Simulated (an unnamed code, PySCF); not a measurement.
System: C$_{6}$H$_{11}$, charge 0, multiplicity 2. It need not be the lowest isomer of its formula. SMILES: C(/C[CH2])=C/CC
Geometry from a B3LYP-D3(BJ)/def2-TZVP (unnamed code) optimisation:
```xyz
17

C      2.7798    -0.1710    -0.1258
C      1.4753     0.1070    -0.7896
C      0.5727     0.9820     0.0357
C     -0.5798     0.6418     0.6083
C     -1.2801    -0.6822     0.5524
C     -2.6257    -0.5969    -0.1771
H      3.6661    -0.3851    -0.7073
H      2.8342    -0.2714     0.9493
H      1.6578     0.5890    -1.7572
H      0.9674    -0.8370    -1.0320
H      0.9359     1.9944     0.1854
H     -1.1016     1.4089     1.1757
H     -1.4553    -1.0305     1.5762
H     -0.6518    -1.4363     0.0764
H     -3.2783     0.1439     0.2901
H     -2.4831    -0.3022    -1.2183
H     -3.1435    -1.5578    -0.1614
```
Charge 0, spin multiplicity 2.


Quantity: enthalpy of formation at 298 K (from the atomisation energy, B3LYP-D3(BJ)/def2-TZVP harmonic zero-point and thermal terms from PySCF, and the atoms' enthalpies of formation in the G2/97 table; no spin-orbit terms, and no core term in the frozen-core levels), in kcal/mol. Cores are frozen in the correlated levels unless marked. UHF or UKS for open shells. No spin-orbit coupling. Non-relativistic. The coupled-cluster limit lacks core correlation, which all-electron functionals hold. Basis-set limits of correlation are two-point, X^-3; Hartree-Fock from the larger set. The bracket is a focal-point correction in the basis named.

```tsv
level	program	enthalpy of formation at 298 K (kcal/mol)
HF/cc-pVDZ	unnamed code	450.3
PBE-D4/def2-TZVPD	unnamed code + dftd4	4.4
```

### Question
What does RI-MP2/CBS(cc-pVTZ,cc-pVQZ)+[CCSD(T)-MP2]/cc-pVTZ (unnamed code) give?

### Answer
41.6 kcal/mol
